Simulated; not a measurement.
# AlH5N2: vertical spin-state energies

A script is to give vertical spin-state energies; the system is AlH5N2.

Program: an electronic-structure code through its Python package. Level of theory: MP2/def2-TZVPP. These are calculated values, not measurements.

### 1 The structure

Bond lengths: N1–Al2 1.872 Å, Al2–N3 1.894 Å, N1–H4 0.994 Å, N1–H5 1.096 Å, Al2–H6 1.613 Å, N3–H7 1.017 Å, N3–H8 1.116 Å. Angles: N1–Al2–N3 118.0°, N1–Al2–H6 121.0°, N3–Al2–H6 121.0°, Al2–N1–H4 107.4°, Al2–N1–H5 107.4°, H4–N1–H5 103.1°, Al2–N3–H7 109.2°, Al2–N3–H8 105.4°, H7–N3–H8 104.8°.

The script holds or builds the structure itself.

### 2 Script

The input, alh5n2_spin.py:

```python
"""Vertical spin-state energies of AlH5N2."""

import dft as az
from ase import Atoms

BASIS = "def2-TZVPP"
LEVEL = "mp2"


def main() -> None:
    atoms = Atoms(["N", "Al", "N", "H", "H", "H", "H", "H"], positions=[
        [-0.7554, 0.5054, -1.2975],
        [0.1521, 0.4511, 0.3392],
        [0.6553, -1.2421, 1.0228],
        [-1.6346, 0.0609, -1.1652],
        [-1.0312, 1.5497, -1.4848],
        [0.5117, 1.8072, 1.1349],
        [0.4235, -1.96, 0.341],
        [1.7707, -1.2293, 1.0539],
    ])
    molecule = az.Crystal.molecule_from_ase(atoms)

    calc = (
        molecule.calculation()
        .basis(gaussian=BASIS)
        .correlation(LEVEL)
    )
    found = {}
    for unpaired in [0, 2, 4]:
        summary = calc.spin("collinear", total=unpaired).run(threads=1).report
        s = unpaired / 2
        found[unpaired] = summary["free_energy_ev"]
        print(f"2S+1 = {unpaired + 1}: E = {found[unpaired]:.5f} eV, <S^2> = {abs(summary['mean_field']['state']['spin_squared']):.3f} (pure state {s * (s + 1):.2f})")
    lowest = min(found, key=found.get)
    for unpaired, e in found.items():
        print(f"multiplicity {unpaired + 1}: {(e - found[lowest]):.3f} eV above the lowest")


if __name__ == "__main__":
    main()
```

### 3 What the engine is handed

The engine receives this input (first run):

```yaml
crystal:
  periodic: [false, false, false]
  atoms:
    - { symbol: "N", position_ang: [-0.7554, 0.5054, -1.2975] }
    - { symbol: Al, position_ang: [0.1521, 0.4511, 0.3392] }
    - { symbol: "N", position_ang: [0.6553, -1.2421, 1.0228] }
    - { symbol: H, position_ang: [-1.6346, 0.0609, -1.1652] }
    - { symbol: H, position_ang: [-1.0312, 1.5497, -1.4848] }
    - { symbol: H, position_ang: [0.5117, 1.8072, 1.1349] }
    - { symbol: H, position_ang: [0.4235, -1.96, 0.341] }
    - { symbol: H, position_ang: [1.7707, -1.2293, 1.0539] }
basis:
  gaussian:
    orbitals: def2-TZVPP
magnetization:
  spin_polarized: true
  initial_magnetization: 0.0
correlation:
  method: mp2
```

### 4 Launch

Command:

```sh
$ python alh5n2_spin.py
```

The program printed:

```text
2S+1 = 1: E = -9642.21601 eV, <S^2> = 0.000 (pure state 0.00)
2S+1 = 3: E = -9636.38615 eV, <S^2> = 2.013 (pure state 2.00)
2S+1 = 5: E = -9631.38587 eV, <S^2> = 6.021 (pure state 6.00)
multiplicity 1: 0.000 eV above the lowest
multiplicity 3: 5.830 eV above the lowest
multiplicity 5: 10.830 eV above the lowest
```

It took 33 s on 1 thread of Arm Neoverse V1, shared host; peak memory 0.4 GiB.

### 5 What changed from run to run

The engine's inputs for the other runs:

Run 2, against run 1:

```diff
@@ -17 +17 @@
-  initial_magnetization: 0.0
+  initial_magnetization: 2.0
```

Run 3, against run 1:

```diff
@@ -17 +17 @@
-  initial_magnetization: 0.0
+  initial_magnetization: 4.0
```

### 6 Run by run

The 3 runs, in the order started:

```
run  2S+1  energy from run 1 (eV)  <S²>  iterations in all  CPU time (s)
  1     1                  0.0000  0.00                 11           3.8
  2     3                  5.8299  2.01                 96            21
  3     5                 10.8301  6.02                 33           7.2
```

### 7 Outcome

```
        quantity             value
   runs compared                 3
          lowest  run 1 (2S+1 = 1)
next above it by          5.830 eV
```

In words: In order: multiplicity 1 (+0.00 eV), multiplicity 3 (+5.83 eV) and multiplicity 5 (+10.83 eV), all at the one geometry. The geometry is a force-field or estimated start, not a minimum of this method, and the basis set is short of its limit. All parts are taken at fixed geometry, without zero-point energy.
